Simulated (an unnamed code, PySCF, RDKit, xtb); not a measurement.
# C3H10N2: ranking a sample of isomers, part 2 of 2

Which of a sample of isomers of C3H10N2 is the most stable in the gas at 298.15 K, and what are its properties? The sample is small against all isomers, and the most stable one of this formula need not be in it.

xtb, the unnamed code and PySCF; isolated molecules. The steps go on from the part before.

## 11. c239a at CCSD(T)/def2-SVP

Input file input.yaml:

```yaml
crystal:
  periodic: [false, false, false]
  atoms:
    - {symbol: C, position_ang: [-0.940848, 1.156481, 2.852795]}
    - {symbol: C, position_ang: [-0.207981, -0.511367, 1.242203]}
    - {symbol: C, position_ang: [-0.869335, -0.042452, -0.054432]}
    - {symbol: "N", position_ang: [-0.956919, -0.225948, 2.443017]}
    - {symbol: N, position_ang: [-2.191098, -0.632698, -0.166057]}
    - {symbol: H, position_ang: [-1.552567, 1.282354, 3.759320]}
    - {symbol: H, position_ang: [0.087432, 1.458179, 3.114323]}
    - {symbol: H, position_ang: [-1.313709, 1.887119, 2.101761]}
    - {symbol: H, position_ang: [-1.917613, -0.524182, 2.277607]}
    - {symbol: H, position_ang: [0.798672, -0.067041, 1.327370]}
    - {symbol: H, position_ang: [-0.051400, -1.604932, 1.175616]}
    - {symbol: H, position_ang: [-0.985686, 1.054164, -0.028631]}
    - {symbol: H, position_ang: [-0.191145, -0.259975, -0.907159]}
    - {symbol: H, position_ang: [-2.726794, -0.202273, -0.915140]}
    - {symbol: H, position_ang: [-2.120341, -1.623546, -0.392234]}
basis:
  gaussian:
    orbitals: def2-SVP
total_charge: 0
correlation:
  method: ccsd_t
  frozen_orbitals: {C: 1, "N": 1, H: 0}
```

Started as:

```bash
$ dft run input.yaml --threads 2 --pin off --max-ram 4350MiB --events-out events.jsonl --progress --plain --runs-dir runs
```

Standard output (excerpt; [...] marks lines left out):

```text
Warning: RAYON_NUM_THREADS=2 ignored (pool sized by the plan → 2); use --threads N
Functional definition: HF
  name "HF"
[...]
1249 factors; integrals over basis functions are off by at most 1.3e-3 eV
[...]
mean field -6207.86230699 eV, -228.1347319417 hartree, gradient 2.1e-6 eV, S^2 0.000000; 0 other end points of the search recorded, 0 dependent functions left out
5 core orbitals not correlated: weight in the atoms' cores, before any rotation towards them, 1.000 or more for the frozen orbitals, at most 0.000 for the correlated occupied ones
reference -6207.86230699 eV, -228.1347319417 hartree; 16, 16 occupied and 99, 99 virtual orbitals, 1249 factors
second order -21.15203132 eV of doubles, -0.00000000 eV of singles
cycle   1  -22.21117242 eV  change    -1.1e0 eV  update   8.7e-2
[...]
cycle   8  -22.84611150 eV  change    2.4e-5 eV  update   3.8e-5
perturbative correction -0.64179827 eV, -0.0235856513 hartree
Total energy: -6231.35021675 eV, -228.9978967048 hartree
```

Wall time 19 s (2 threads of Arm Neoverse V1, shared host); peak memory 0.75 GiB.

## 12. Putting it together

Energies in kcal/mol from c055b; G adds the thermal terms to the CCSD(T)/def2-SVP + MP2/def2-TZVPP - MP2/def2-SVP energy. The columns left of the relaxed level are at the tight-binding geometries.

```csv
label,SMILES,spin,GFN2-xTB,HF/STO-3G,r2SCAN-D4/def2-SVP,PBE0-D3(BJ)/def2-SVP,HF/def2-SVP,MP2/def2-SVP,CCSD(T)/def2-SVP + MP2/def2-TZVPP - MP2/def2-SVP,G,share at equilibrium,T1
c055b,C[C@H](N)CN,singlet,0.0,0.0,0.0,0.0,0.0,0.0,0.0,0.0,100.0 %,0.008
c239a,CNCCN,singlet,0.6,2.6,7.7,7.6,6.8,9.4,9.6,9.3,< 0.1 %,0.008
c957b,CC(C)NN,singlet,10.9,9.0,17.9,17.8,19.3,19.7,20.2,19.6,< 0.1 %,0.008
```

Lowest found: c055b, `C[C@H](N)CN`, a singlet. Bond lengths: C1–C2 1.524 Å, C2–C3 1.537 Å, C2–N4 1.453 Å, C3–N5 1.452 Å, C1–H6 1.099 Å, C1–H7 1.103 Å, C1–H8 1.101 Å, C2–H9 1.105 Å, N4–H10 1.019 Å, N4–H11 1.022 Å, C3–H12 1.111 Å, C3–H13 1.103 Å, N5–H14 1.017 Å, N5–H15 1.016 Å. Some angles: C1–C2–C3 111.6°, C1–C2–N4 109.3°, C3–C2–N4 112.9°, C2–C3–N5 110.7°, C1–C2–H9 107.8°, C3–C2–H9 107.1°, N4–C2–H9 108.0°, C2–C1–H6 110.0°, C2–C1–H7 110.7°, C2–C1–H8 111.8°.

```xyz
15

C    -1.0209   -0.7645   -0.3555
C    -0.1450   -0.5952    0.8795
C    -0.1191    0.8646    1.3589
N    -0.5841   -1.5203    1.9104
N    -1.4299    1.2732    1.8308
H    -0.9833   -1.8058   -0.7040
H    -2.0743   -0.5394   -0.1199
H    -0.7021   -0.1023   -1.1760
H     0.8894   -0.8636    0.5990
H     0.1007   -1.5369    2.6650
H    -1.4279   -1.1189    2.3256
H     0.3011    1.5107    0.5580
H     0.5831    0.9296    2.2075
H    -2.0433    1.4941    1.0497
H    -1.3701    2.1158    2.3957
```

## 13. Density, orbitals and dipole (PBE0/def2-SVPD)

Input file input.yaml:

```yaml
crystal:
  periodic: [false, false, false]
  atoms:
    - {symbol: C, position_ang: [-1.020903, -0.764501, -0.355480]}
    - {symbol: C, position_ang: [-0.144982, -0.595205, 0.879499]}
    - {symbol: C, position_ang: [-0.119073, 0.864612, 1.358913]}
    - {symbol: "N", position_ang: [-0.584150, -1.520345, 1.910450]}
    - {symbol: "N", position_ang: [-1.429910, 1.273238, 1.830842]}
    - {symbol: H, position_ang: [-0.983258, -1.805832, -0.703997]}
    - {symbol: H, position_ang: [-2.074273, -0.539412, -0.119891]}
    - {symbol: H, position_ang: [-0.702100, -0.102341, -1.175957]}
    - {symbol: H, position_ang: [0.889430, -0.863632, 0.598986]}
    - {symbol: H, position_ang: [0.100685, -1.536929, 2.665002]}
    - {symbol: H, position_ang: [-1.427945, -1.118937, 2.325572]}
    - {symbol: H, position_ang: [0.301123, 1.510679, 0.558025]}
    - {symbol: H, position_ang: [0.583084, 0.929633, 2.207518]}
    - {symbol: H, position_ang: [-2.043349, 1.494149, 1.049694]}
    - {symbol: H, position_ang: [-1.370070, 2.115773, 2.395710]}
basis:
  gaussian: {orbitals: def2-SVPD}
hamiltonian: {xc: {name: PBE0}}
output: {forces: true, orbitals: {seedname: orbitals}}
```

Started as:

```bash
$ dft run input.yaml --threads 2 --pin off --max-ram 4350MiB --events-out events.jsonl --progress --plain --runs-dir runs
```

Standard output (excerpt; [...] marks lines left out):

```text
Warning: RAYON_NUM_THREADS=2 ignored (pool sized by the plan → 2); use --threads N
Functional definition: PBE0
  name "PBE0"
[...]
1497 factors; their error is unknown
[...]
mean field -6242.75744026 eV, -229.4171044368 hartree, gradient 3.2e-5 eV, S^2 0.000000; 0 other end points of the search recorded, 0 dependent functions left out
[...]
reference -6242.75747510 eV, -229.4171057170 hartree; 21, 21 occupied and 159, 159 virtual orbitals, 1497 factors
Total energy: -6242.75747510 eV, -229.4171057170 hartree
Atom 0 at    -1.020903    -0.764501    -0.355480 Å, force    -0.074695    -0.021762    -0.050435 eV/Å
Atom 1 at    -0.144982    -0.595205     0.879499 Å, force     0.098921     0.033026    -0.179507 eV/Å
Atom 2 at    -0.119073     0.864612     1.358913 Å, force     0.246207    -0.063640     0.025427 eV/Å
Atom 3 at    -0.584150    -1.520345     1.910450 Å, force     0.016601     0.160092     0.220236 eV/Å
[...]
Atom 5 at    -0.983258    -1.805832    -0.703997 Å, force     0.005454     0.055569     0.004594 eV/Å
Atom 6 at    -2.074273    -0.539412    -0.119891 Å, force     0.049860    -0.015048    -0.013573 eV/Å
Atom 7 at    -0.702100    -0.102341    -1.175957 Å, force    -0.007304    -0.027359     0.046647 eV/Å
Atom 8 at     0.889430    -0.863632     0.598986 Å, force    -0.057133     0.002230     0.035290 eV/Å
Atom 9 at     0.100685    -1.536929     2.665002 Å, force    -0.062256    -0.089718    -0.055816 eV/Å
Atom 10 at    -1.427945    -1.118937     2.325572 Å, force     0.028297    -0.142560    -0.014741 eV/Å
Atom 11 at     0.301123     1.510679     0.558025 Å, force    -0.089591    -0.046998     0.055927 eV/Å
Atom 12 at     0.583084     0.929633     2.207518 Å, force    -0.060026     0.003532    -0.041013 eV/Å
Atom 13 at    -2.043349     1.494149     1.049694 Å, force     0.000570    -0.042465     0.098742 eV/Å
Atom 14 at    -1.370070     2.115773     2.395710 Å, force    -0.046095    -0.104124    -0.009054 eV/Å
Dipole moment:     0.119581     0.493315    -0.000348 e Å
```

Wall time 6 s (2 threads of Arm Neoverse V1, shared host); peak memory 0.45 GiB.

## 14. Electronic excitations (TD-PBE0/def2-SVPD)

An in-house driver calls PySCF's response routines at TD-PBE0/def2-SVPD; it has no typed input.

Standard output:

```text
coarse grid: 11584 points
cycle   1  E = -229.3400213014  dE =  2.898e-01  |g| = 4.551e-01  |ddm| = 5.147e+00
cycle   2  E = -229.3124000683  dE =  2.762e-02  |g| = 5.855e-01  |ddm| = 3.937e+00
cycle   3  E = -229.3922063325  dE = -7.981e-02  |g| = 4.661e-02  |ddm| = 2.334e+00
cycle   4  E = -229.3926182662  dE = -4.119e-04  |g| = 1.828e-02  |ddm| = 1.065e-01
cycle   5  E = -229.3926931710  dE = -7.490e-05  |g| = 4.784e-03  |ddm| = 3.393e-02
cycle   6  E = -229.3926985068  dE = -5.336e-06  |g| = 8.740e-04  |ddm| = 1.566e-02
final grid: 109328 points
cycle   7  E = -229.4171299042  dE = -4.467e-05  |g| = 8.828e-03  |ddm| = 1.364e-01
cycle   8  E = -229.4171185022  dE =  1.140e-05  |g| = 1.127e-02  |ddm| = 5.935e-02
cycle   9  E = -229.4171493735  dE = -3.087e-05  |g| = 6.236e-04  |ddm| = 2.809e-02
cycle  10  E = -229.4171494525  dE = -7.897e-08  |g| = 2.416e-04  |ddm| = 1.794e-03
cycle  11  E = -229.4171494652  dE = -1.270e-08  |g| = 5.917e-05  |ddm| = 4.390e-04
cycle  12  E = -229.4171494660  dE = -7.712e-10  |g| = 1.490e-05  |ddm| = 2.497e-04
converged SCF energy = -229.4171494660

Static polarisability (au): isotropic 57.306, principal 54.307 57.449 60.162

Singlet excitations
state   eV       nm        f      main configurations
  1   6.0957    203.4   0.01202   H->L 0.91
  2   6.4741    191.5   0.03436   H-1->L 0.75, H->L+1 0.16
  3   6.8078    182.1   0.00496   H->L+1 0.80, H-1->L 0.14
  4   7.2557    170.9   0.02275   H->L+2 0.52, H->L+3 0.30, H-1->L+1 0.13
  5   7.2796    170.3   0.00860   H-1->L+1 0.66, H->L+2 0.26
  6   7.4431    166.6   0.00275   H->L+3 0.56, H->L+2 0.17, H-1->L+1 0.15
  7   7.7373    160.2   0.02958   H-1->L+2 0.78, H->L+4 0.08
  8   8.0009    155.0   0.02618   H->L+4 0.43, H-1->L+3 0.41, H-1->L+2 0.08

Triplet excitations (Tamm-Dancoff, eV): 5.8957 6.1922 6.7304
```

The roots found:

```csv
excited state,energy (eV),strength
1,6.096,0.0120
2,6.474,0.0344
3,6.808,0.0050
4,7.256,0.0227
5,7.280,0.0086
6,7.443,0.0027
7,7.737,0.0296
8,8.001,0.0262
```

## 15. NMR shieldings (GIAO PBE0/pcSseg-1)

An in-house driver calls PySCF's response routines at GIAO PBE0/pcSseg-1; it has no typed input.

Standard output:

```text
coarse grid: 11584 points
cycle   1  E = -229.4529533581  dE =  3.420e-01  |g| = 4.785e-01  |ddm| = 3.153e+00
cycle   2  E = -229.4327440766  dE =  2.021e-02  |g| = 5.809e-01  |ddm| = 9.331e-01
cycle   3  E = -229.5077918217  dE = -7.505e-02  |g| = 4.448e-02  |ddm| = 5.186e-01
cycle   4  E = -229.5081296979  dE = -3.379e-04  |g| = 1.693e-02  |ddm| = 4.408e-02
cycle   5  E = -229.5081893790  dE = -5.968e-05  |g| = 5.147e-03  |ddm| = 1.641e-02
cycle   6  E = -229.5081952843  dE = -5.905e-06  |g| = 7.912e-04  |ddm| = 4.378e-03
final grid: 109328 points
cycle   7  E = -229.5333545324  dE = -3.406e-05  |g| = 9.172e-03  |ddm| = 2.964e-02
cycle   8  E = -229.5333444949  dE =  1.004e-05  |g| = 1.139e-02  |ddm| = 1.733e-02
cycle   9  E = -229.5333748177  dE = -3.032e-05  |g| = 4.944e-04  |ddm| = 9.545e-03
cycle  10  E = -229.5333748620  dE = -4.428e-08  |g| = 2.078e-04  |ddm| = 5.891e-04
cycle  11  E = -229.5333748708  dE = -8.863e-09  |g| = 4.807e-05  |ddm| = 1.803e-04
cycle  12  E = -229.5333748713  dE = -4.697e-10  |g| = 1.185e-05  |ddm| = 4.962e-05
converged SCF energy = -229.5333748713

GIAO shielding tensors (ppm)
atom      isotropic    diamagn.    paramagn.     s11        s22        s33       span
  0 C      163.928     247.619     -83.691    140.898    164.035    186.849     45.951
  1 C      135.404     243.644    -108.240    120.941    135.210    150.061     29.120
  2 C      131.252     247.927    -116.675    121.372    128.228    144.156     22.784
  3 N      224.564     312.988     -88.424    185.758    213.758    274.177     88.419
  4 N      243.858     312.731     -68.873    208.440    249.347    273.788     65.348
  5 H       29.898      29.483       0.414     25.820     27.515     36.358     10.538
  6 H       30.273      30.954      -0.681     26.552     29.954     34.313      7.762
  7 H       30.654      31.201      -0.548     26.426     27.968     37.567     11.140
  8 H       28.778      31.929      -3.151     25.786     26.756     33.792      8.006
  9 H       31.511      30.400       1.111     25.006     27.213     42.313     17.307
 10 H       29.153      30.427      -1.275     22.239     28.881     36.338     14.099
 11 H       28.341      32.167      -3.826     23.889     27.315     33.818      9.929
 12 H       29.115      31.787      -2.672     24.720     28.252     34.374      9.654
 13 H       31.347      31.740      -0.394     23.152     30.244     40.644     17.492
 14 H       30.953      29.103       1.851     23.458     27.444     41.958     18.500
```

Isotropic shieldings, averaged over atoms that the bond graph makes equivalent (absolute, not shifts):

```csv
atoms,shielding (ppm)
C1,163.9
C2,135.4
C3,131.3
N4,224.6
N5,243.9
"H6, H7, H8",30.27
H9,28.78
"H10, H11",30.33
"H12, H13",28.73
"H14, H15",31.15
```

## 16. The cation at the same geometry (PBE0/def2-SVPD)

Input file input.yaml:

```yaml
crystal:
  periodic: [false, false, false]
  atoms:
    - symbol: C
      position_ang: [-1.020903, -0.764501, -0.355480]
    - symbol: C
      position_ang: [-0.144982, -0.595205, 0.879499]
    - symbol: C
      position_ang: [-0.119073, 0.864612, 1.358913]
    - symbol: "N"
      position_ang: [-0.584150, -1.520345, 1.910450]
    - symbol: N
      position_ang: [-1.429910, 1.273238, 1.830842]
    - symbol: H
      position_ang: [-0.983258, -1.805832, -0.703997]
    - symbol: H
      position_ang: [-2.074273, -0.539412, -0.119891]
    - symbol: H
      position_ang: [-0.702100, -0.102341, -1.175957]
    - symbol: H
      position_ang: [0.889430, -0.863632, 0.598986]
    - symbol: H
      position_ang: [0.100685, -1.536929, 2.665002]
    - symbol: H
      position_ang: [-1.427945, -1.118937, 2.325572]
    - symbol: H
      position_ang: [0.301123, 1.510679, 0.558025]
    - symbol: H
      position_ang: [0.583084, 0.929633, 2.207518]
    - symbol: H
      position_ang: [-2.043349, 1.494149, 1.049694]
    - symbol: H
      position_ang: [-1.370070, 2.115773, 2.395710]
basis:
  gaussian: {orbitals: def2-SVPD}
total_charge: 1
magnetization: {spin_polarized: true, initial_magnetization: 1}
hamiltonian: {xc: {name: PBE0}}
```

Started as:

```bash
$ dft run input.yaml --threads 2 --pin off --max-ram 4350MiB --events-out events.jsonl --progress --plain --runs-dir runs
```

Standard output:

```text
Warning: RAYON_NUM_THREADS=2 ignored (pool sized by the plan → 2); use --threads N
Functional definition: PBE0
  name "PBE0"
  parameter a = 0.25
  parameter kappa = 0.804
  parameter beta = 0.06672455060314922
  exchange = (1 - a)*pbe_x(kappa = kappa, mu = beta*pi^2/3) + a*exact_x
  correlation = pbe_c(beta = beta)
1497 factors; their error is unknown
mean field evaluation 1: about -6220.5713 eV, gradient 5.4e1 eV
mean field evaluation 2: about -6210.6394 eV, gradient 6.9e1 eV
mean field evaluation 4: about -6233.0991 eV, gradient 1.4e1 eV
mean field evaluation 8: about -6233.9903 eV, gradient 7.9e-1 eV
mean field evaluation 16: about -6233.9444 eV, gradient 2.1e-3 eV
mean field -6233.94441411 eV, -229.0932316993 hartree, gradient 5.4e-5 eV, S^2 0.755582; 2 other end points of the search recorded, 0 dependent functions left out
reference -6233.94444638 eV, -229.0932328851 hartree; 21, 20 occupied and 159, 160 virtual orbitals, 1497 factors
Total energy: -6233.94444638 eV, -229.0932328851 hartree
```

Run time: 9.3 s. Hardware: 2 threads of Arm Neoverse V1, shared host; peak memory 0.54 GiB.

Difference from the parent: 8.81 eV.

## 17. The anion at the same geometry (PBE0/def2-SVPD)

Input file input.yaml:

```yaml
crystal:
  periodic: [false, false, false]
  atoms:
    - {symbol: C, position_ang: [-1.020903, -0.764501, -0.355480]}
    - {symbol: C, position_ang: [-0.144982, -0.595205, 0.879499]}
    - {symbol: C, position_ang: [-0.119073, 0.864612, 1.358913]}
    - {symbol: N, position_ang: [-0.584150, -1.520345, 1.910450]}
    - {symbol: "N", position_ang: [-1.429910, 1.273238, 1.830842]}
    - {symbol: H, position_ang: [-0.983258, -1.805832, -0.703997]}
    - {symbol: H, position_ang: [-2.074273, -0.539412, -0.119891]}
    - {symbol: H, position_ang: [-0.702100, -0.102341, -1.175957]}
    - {symbol: H, position_ang: [0.889430, -0.863632, 0.598986]}
    - {symbol: H, position_ang: [0.100685, -1.536929, 2.665002]}
    - {symbol: H, position_ang: [-1.427945, -1.118937, 2.325572]}
    - {symbol: H, position_ang: [0.301123, 1.510679, 0.558025]}
    - {symbol: H, position_ang: [0.583084, 0.929633, 2.207518]}
    - {symbol: H, position_ang: [-2.043349, 1.494149, 1.049694]}
    - {symbol: H, position_ang: [-1.370070, 2.115773, 2.395710]}
basis:
  gaussian:
    orbitals: def2-SVPD
total_charge: -1
magnetization:
  spin_polarized: true
  initial_magnetization: 1
hamiltonian:
  xc: pbe0
scf:
  lower_state_search: "off"
```

Started as:

```bash
$ dft run input.yaml --threads 2 --pin off --max-ram 4350MiB --events-out events.jsonl --progress --plain --runs-dir runs
```

Standard output (excerpt; [...] marks lines left out):

```text
Warning: RAYON_NUM_THREADS=2 ignored (pool sized by the plan → 2); use --threads N
Functional definition: PBE0
  name "PBE0"
[...]
1497 factors; their error is unknown
[...]
mean field -6241.01313805 eV, -229.3530025125 hartree, gradient 5.2e-6 eV, S^2 0.750508; 0 other end points of the search recorded, 0 dependent functions left out
reference -6241.01317532 eV, -229.3530038824 hartree; 22, 21 occupied and 158, 159 virtual orbitals, 1497 factors
Total energy: -6241.01317532 eV, -229.3530038824 hartree
Checks for a lower state left out: stability, starts, cluster_reference, orbital_swaps, neighbouring_geometries, increment
```

It took 7.8 s on 2 threads of Arm Neoverse V1, shared host; peak memory 0.5 GiB.

Parent less the species with the added electron: -1.74 eV. The extra electron isn't bound at this geometry, so the number measures the basis, not the molecule.

## 18. The triplet at the same geometry (PBE0/def2-SVPD)

input.yaml, as its differences from that of step 17:

```diff
@@ -1 +1,4 @@
+basis:
+  gaussian:
+    orbitals: def2-SVPD
 crystal:
@@ -7,3 +10,3 @@
     - {symbol: N, position_ang: [-0.584150, -1.520345, 1.910450]}
-    - {symbol: "N", position_ang: [-1.429910, 1.273238, 1.830842]}
+    - {symbol: N, position_ang: [-1.429910, 1.273238, 1.830842]}
     - {symbol: H, position_ang: [-0.983258, -1.805832, -0.703997]}
@@ -18,12 +21,6 @@
     - {symbol: H, position_ang: [-1.370070, 2.115773, 2.395710]}
-basis:
-  gaussian:
-    orbitals: def2-SVPD
-total_charge: -1
 magnetization:
   spin_polarized: true
-  initial_magnetization: 1
+  initial_magnetization: 2
 hamiltonian:
   xc: pbe0
-scf:
-  lower_state_search: "off"
```

Started as:

```bash
$ dft run input.yaml --threads 2 --pin off --max-ram 4350MiB --events-out events.jsonl --progress --plain --runs-dir runs
```

Standard output:

```text
Warning: RAYON_NUM_THREADS=2 ignored (pool sized by the plan → 2); use --threads N
Functional definition: PBE0
  name "PBE0"
  parameter a = 0.25
  parameter kappa = 0.804
  parameter beta = 0.06672455060314922
  exchange = (1 - a)*pbe_x(kappa = kappa, mu = beta*pi^2/3) + a*exact_x
  correlation = pbe_c(beta = beta)
1497 factors; their error is unknown
mean field evaluation 1: about -6229.3434 eV, gradient 3.9e1 eV
mean field evaluation 2: about -6223.5195 eV, gradient 5.1e1 eV
mean field evaluation 4: about -6236.5223 eV, gradient 6.3e0 eV
mean field evaluation 8: about -6236.7372 eV, gradient 9.7e-1 eV
mean field evaluation 16: about -6236.7127 eV, gradient 2.5e-3 eV
mean field -6236.71271966 eV, -229.1949650520 hartree, gradient 1.1e-5 eV, S^2 2.005842; 4 other end points of the search recorded, 0 dependent functions left out
reference -6236.71276002 eV, -229.1949665350 hartree; 22, 20 occupied and 158, 160 virtual orbitals, 1497 factors
Total energy: -6236.71276002 eV, -229.1949665350 hartree
```

Wall time 15 s (2 threads of Arm Neoverse V1, shared host); peak memory 0.56 GiB.

It lies 6.04 eV above the singlet.

## 19. Results

What follows sums up all 2 parts.

| quantity | value |
| --- | --- |
| lowest structure found | C[C@H](N)CN, singlet |
| next finalist | CNCCN, singlet, 9.3 kcal/mol higher in G |
| share at equilibrium, among the finalists | 100.0 % |
| funnel | 11 starts, 11 minima at GFN2-xTB, 10 screening runs, 3 relaxed, 3 ranked |
| dipole moment (PBE0/def2-SVPD) | 2.44 D |
| HOMO energy (PBE0/def2-SVPD) | -6.68 eV |
| LUMO energy (PBE0/def2-SVPD) | 0.57 eV |
| HOMO–LUMO gap (PBE0/def2-SVPD) | 7.25 eV |
| lowest excitation (TD-PBE0/def2-SVPD) | 6.10 eV (f = 0.012) |
| strongest of the states computed, same level | 6.47 eV (f = 0.034) |
| lowest triplet excitation, same level, Tamm-Dancoff | 5.90 eV |
| vertical ionisation energy | 8.81 eV |
| vertical electron affinity | -1.74 eV (unbound: the value depends on the basis) |
| vertical triplet less singlet | +6.04 eV |

**Reading.** `C[C@H](N)CN` comes out lowest. Among the finalists first place is clear (9.3 kcal/mol); structures outside the list aren't covered. GFN2-xTB, HF/STO-3G, r2SCAN-D4/def2-SVP, PBE0-D3(BJ)/def2-SVP, HF/def2-SVP and MP2/def2-SVP already put its bonding pattern lowest among the structures in one piece. 3 minima inside the window were never screened. Lowest found is not proven lowest: the search is finite, and each finalist counts with one conformer. Only 4 drawn patterns were tried, so whole families of isomers are missing, and the result ranks this sample alone.
